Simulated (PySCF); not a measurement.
**C2H3 (SMILES [CH]=C, multiplicity 2): properties at several levels of theory**

**Molecular properties.** Dipole moment: 0.69 D (CAM-B3LYP/def2-TZVPD, PySCF) [1]. Dipole moment: 0.65 D (M06-2X/def2-TZVPD, PySCF) [1]. Dipole moment: 0.71 D (PBE/def2-TZVPD, PySCF) [2]. Dipole moment: 0.68 D (PBE0/def2-TZVPD, PySCF) [2]. Dipole moment: 0.67 D (r2SCAN/def2-TZVPD, PySCF) [2]. Mean static polarisability: 26.9 bohr³ (CAM-B3LYP/def2-TZVPD, PySCF) [1]. Mean static polarisability: 26.6 bohr³ (M06-2X/def2-TZVPD, PySCF) [1]. Mean static polarisability: 27.3 bohr³ (PBE/def2-TZVPD, PySCF) [2]. Mean static polarisability: 26.4 bohr³ (PBE0/def2-TZVPD, PySCF) [2]. Mean static polarisability: 26.5 bohr³ (r2SCAN/def2-TZVPD, PySCF) [2].

[1] gas phase, geometry PBE-D3(BJ)/def2-TZVP. [2] gas phase, geometry PBE0-D3(BJ)/def2-TZVP.

Each value carries the errors of the level beside it; levels differ from row to row.
